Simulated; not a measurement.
The same path of CH$_{5}$Al (7 atoms, charge 0, multiplicity 1) was run twice with different band settings. Lost on the way: Al1–H2, Al1–H3. Made: H2–H3.

All numbers below come from RKS B3LYP-D4/def2-SVPD.

Relaxed end points:

```xyz
7
Properties=species:S:1:pos:R:3
Al 0.234 0.001 0.122
H 0.218 -0.001 1.710
H 1.630 -0.002 -0.634
C -1.463 0.003 -0.863
H -2.048 -0.904 -0.631
H -2.096 0.854 -0.558
H -1.341 0.049 -1.956
```

```xyz
7
Properties=species:S:1:pos:R:3
Al 0.387 0.068 -1.851
H 0.474 -0.046 1.436
H 1.219 -0.025 1.288
C -1.449 0.010 -1.043
H -1.616 -0.902 -0.439
H -1.647 0.872 -0.379
H -2.234 0.023 -1.822
```

Common settings: spring 5.0 eV/Å²; optimiser quadratic models (default); start path through a guess of the saddle point; force threshold 0.05 eV/Å; iteration limit 60; end points relaxed.

| run | movable images | climbing image |
| --- | --- | --- |
| 1 | 7 | yes |
| 2 | 4 | no |

Problem. What does each run give, and how far can it be trusted?

Solution. Run 1: converged after 11 iterations, highest image 2.896 eV above the first end. Neighbouring images differ by up to 1.2 eV, so the band resolves the path poorly. A vibrational analysis at the climbing image gives one clearly imaginary mode, 1307i cm⁻¹: a first-order saddle point.
Run 2: converged after 20 iterations, highest image 2.222 eV above the first end. Neighbouring images differ by up to 1.9 eV, so the band resolves the path poorly. No image climbed, so the highest image needn't sit at the top of the path.
The orbitals stay closed-shell, which can raise the energy where a bond breaks towards radicals; this wasn't checked here.

Wall times: B3LYP-D4/def2-SVPD relaxation (2 runs, 7 atoms), 7.4 to 8.7 s each; B3LYP-D4/def2-SVPD vibrational analysis, 29 s; B3LYP-D4/def2-SVPD path search (2 runs, 7 atoms), 95 to 96 s each. They ran on 2 threads of Arm Neoverse V1. Launch command: `dft run input.yaml --threads 2 --pin off --max-ram 3072MiB --backend cpu --events-out ev --progress --plain --runs-dir out`. The times give a sense of scale, and aren't a controlled comparison. The hosts were shared with other jobs. The program was a development build.
